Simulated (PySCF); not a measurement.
**BH5S (B(H2S)H3) at 6 levels**

Aim: a comparison of 6 runs (B2PLYP/STO-6G, SVWN5/STO-6G, UPBE0/STO-6G, r2SCAN/STO-6G, wB97X-V/STO-6G, UCCSD(T)/STO-6G) of BH5S (B(H2S)H3). 

The results are computed with PySCF 2.14.0.

1 further run of the same task is left out (set aside as unsound or not needed).

**1. The system as given**

The species is BH5S (7 atoms), meant as a singlet with charge 0. As SMILES, `[H]B([H])([H])<-S`. The B1–H5 distance was set to 2.126 Å, away from the relaxed value. At this shape a bond of the SMILES string is far longer than usual.

Bond lengths: B1–S2 2.040 Å, S2–H3 1.336 Å, S2–H4 1.337 Å, B1–H6 1.184 Å, B1–H7 1.181 Å. Angles: B1–S2–H3 98.0°, B1–S2–H4 98.0°, S2–B1–H6 103.4°, S2–B1–H7 102.5°, H3–S2–H4 92.0°, H6–B1–H7 115.4°.

**2. The energy at B2PLYP/STO-6G (run 1)**

Contents of job.py:

```python
from pyscf import gto, dft, mp

molecule = gto.M(
    atom='''
B       -0.794458      -0.217448      -0.610257
S       -0.788038      -0.231518       1.429263
H       -0.415838       1.037302       1.621853
H       -2.076518       0.067482       1.621683
H        1.280190      -0.216980      -1.075620
H       -1.375088       0.779362      -0.874927
H       -1.362788      -1.219458      -0.870997
''',
    max_memory=1860,
    basis='sto-6g',
    charge=0,
    spin=0,
    verbose=3,
)

calc0 = dft.RKS(molecule)
calc0.xc = '0.53*HF + 0.47*B88, 0.73*LYP'
calc0.grids.level = 5
calc0.conv_tol = 1e-10
calc0.kernel()
if not calc0.converged:
    calc0 = calc0.newton().run(calc0.mo_coeff, calc0.mo_occ)

pt = mp.MP2(calc0, frozen=6).run()
etot = calc0.e_tot + 0.27 * pt.e_corr
print('PT2 part  %.8f' % (0.27 * pt.e_corr))
print('E = %.10f Eh' % etot)
```

Run with:

```
$ OMP_NUM_THREADS=1 python job.py
```

The program printed:

```text
converged SCF energy = -424.13255527539
E(RMP2) = -424.277216977489  E_corr = -0.144661702098284
E(SCS-RMP2) = -424.300003284385  E_corr = -0.167448008994895
PT2 part  -0.03905866
E = -424.1716139350 Eh
```

Run time: 3.9 s. Hardware: 1 thread of Arm Neoverse V2, shared host; peak memory 0.2 GiB.

**3. The energy at SVWN5/STO-6G (run 2)**

Contents of calc.py:

```python
from pyscf import gto, dft

molecule = gto.M(
    atom='''
B   -0.794458  -0.217448  -0.610257
S   -0.788038  -0.231518   1.429263
H   -0.415838   1.037302   1.621853
H   -2.076518   0.067482   1.621683
H    1.280190  -0.216980  -1.075620
H   -1.375088   0.779362  -0.874927
H   -1.362788  -1.219458  -0.870997
''',
    verbose=4,
    basis='sto-6g',
    charge=0,
    spin=0,
    max_memory=1860,
)

myscf = dft.RKS(molecule)
myscf.xc = 'svwn'
myscf.grids.level = 5
myscf.conv_tol = 1e-10
myscf.kernel()
if not myscf.converged:
    myscf = myscf.newton().run(myscf.mo_coeff, myscf.mo_occ)

etot = myscf.e_tot
print('Final energy', etot)
```

Run with:

```
$ OMP_NUM_THREADS=1 python calc.py
```

The program printed:

```text
PySCF version 2.14.0

[... 77 lines left out ...]
converged SCF energy = -422.644424294192
Final energy -422.6444242941917
```

Run time: 2.9 s. Hardware: 1 thread of Arm Neoverse V2, shared host; peak memory 0.14 GiB.

Runs 3 to 4 aren't shown in full; the table further down has their settings and results.

**4. A single-point energy at wB97X-V/STO-6G (run 5)**

Contents of run.py:

```python
from pyscf import gto, dft

mol = gto.M(
    atom='''
B     -1.501308    -0.410917    -1.153219
S     -1.489176    -0.437506     2.700916
H     -0.785820     1.960217     3.064858
H     -3.924050     0.127522     3.064537
H      2.419208    -0.410033    -2.032627
H     -2.598540     1.472781    -1.653372
H     -2.575296    -2.304442    -1.645946
''',
    verbose=3,
    max_memory=1860,
    unit='bohr',
    basis='sto-6g',
)

mf = dft.RKS(mol, xc='wb97x-v')
mf.conv_tol = 1e-10
mf.grids.level = 5
mf.nlcgrids.level = 1
mf.kernel()
if not mf.converged:
    mf = mf.newton().run(mf.mo_coeff, mf.mo_occ)

energy = mf.e_tot
print('E(%s) = %.9f' % ('WB97X-V', energy))
```

Run with:

```
$ OMP_NUM_THREADS=1 python run.py
```

The program printed:

```text
converged SCF energy = -424.345613568396
E(WB97X-V) = -424.345613568
```

Run time: 25 s. Hardware: 1 thread of Arm Neoverse V2, shared host; peak memory 0.2 GiB.

**5. A single-point energy at UCCSD(T)/STO-6G (run 6)**

Contents of calc.py:

```python
from pyscf import gto, cc

mol = gto.M(
    atom=[
    ('B', (-0.794458, -0.217448, -0.610257)),
    ('S', (-0.788038, -0.231518, 1.429263)),
    ('H', (-0.415838, 1.037302, 1.621853)),
    ('H', (-2.076518, 0.067482, 1.621683)),
    ('H', (1.280190, -0.216980, -1.075620)),
    ('H', (-1.375088, 0.779362, -0.874927)),
    ('H', (-1.362788, -1.219458, -0.870997)),
],
    basis='sto-6g',
    verbose=4,
    max_memory=1860,
    charge=0,
)

hf = mol.UHF()
hf.conv_tol = 1e-10
hf.kernel()
if not hf.converged:
    hf = hf.newton().run(hf.mo_coeff, hf.mo_occ)
for _ in range(3):
    mo, _, stable, _ = hf.stability(return_status=True)
    if stable:
        break
    hf.kernel(hf.make_rdm1(mo, hf.mo_occ))

mycc = cc.CCSD(hf, frozen=6)
mycc.kernel()
e_t = mycc.ccsd_t()
etot = mycc.e_tot + e_t
print('E(%s) = %.9f' % ('CCSD(T)', etot))
```

Run with:

```
$ OMP_NUM_THREADS=1 python calc.py
```

The program printed:

```text
PySCF version 2.14.0

[... 95 lines left out ...]
converged SCF energy = -423.475803425463  <S^2> = 1.0180301e-11  2S+1 = 1
[... 68 lines left out ...]
converged SCF energy = -423.512525353867  <S^2> = 0.68014237  2S+1 = 1.9288778
[... 14 lines left out ...]
Init t2, MP2 energy = -0.0669480951367855
[... 19 lines left out ...]
UCCSD converged
[... 2 lines left out ...]
E(CCSD(T)) = -423.640509735
```

It took 1.2 s on 1 thread of Arm Neoverse V2, shared host; peak memory 0.11 GiB.

**6. The series**

```csv
run,level,frozen core orbitals,follow instability,energy (Eh),dipole moment (D) of the reference,HOMO energy (eV),LUMO energy (eV),wall time
1,B2PLYP/STO-6G,6,–,-424.171614,5.59,-4.18,5.30,3.9 s
2,SVWN5/STO-6G,–,–,-422.644424,5.56,-2.01,2.71,2.9 s
3,UPBE0/STO-6G,–,yes,-424.231538,5.55,-3.06,3.76,33 s
4,r2SCAN/STO-6G,–,–,-424.381954,5.61,-2.46,2.67,4.8 s
5,wB97X-V/STO-6G,–,–,-424.345614,5.61,-5.63,6.10,25 s
6,UCCSD(T)/STO-6G,6,yes,-423.640510,4.76,-6.19,9.58,1.2 s
```

**7. Summary of results**

| quantity | value |
| --- | --- |
| run 6: total energy | -423.64051 Eh |
| run 6: dipole moment (Hartree–Fock density) | 4.76 D |
| run 6: HOMO energy (Hartree–Fock orbitals) | -6.19 eV |
| run 6: LUMO energy (Hartree–Fock orbitals) | 9.58 eV |
| run 6: HOMO–LUMO gap (Hartree–Fock orbitals) | 15.78 eV |
| run 6: correlation energy (6 core orbitals frozen) | -128.0 mEh |
| run 6: (T) correction | -1.50 mEh |
| run 6: ⟨S²⟩ of the reference determinant | 0.680 |
| run 6: T1 diagnostic | 0.079 |

**Reading.** Over runs 1, 2, 3, 4, 5 the dipole moment (its size) runs from 5.55 D (UPBE0/STO-6G) to 5.61 D (r2SCAN/STO-6G). Over runs 1, 2, 3, 4, 5 the HOMO–LUMO gap runs from 4.72 eV (SVWN5/STO-6G) to 11.73 eV (wB97X-V/STO-6G). Totals of different functionals can't be ranked against each other. In runs 1, 2, 3, 4, 5, 6 the basis is minimal, so the values are rough. Spin contamination of the reference: run 6 ⟨S²⟩ = 0.68. Where it is this large, the reference is a mixture of spin states, and values that rest on it are in doubt. All runs together took 71 s, the longest 33 s.
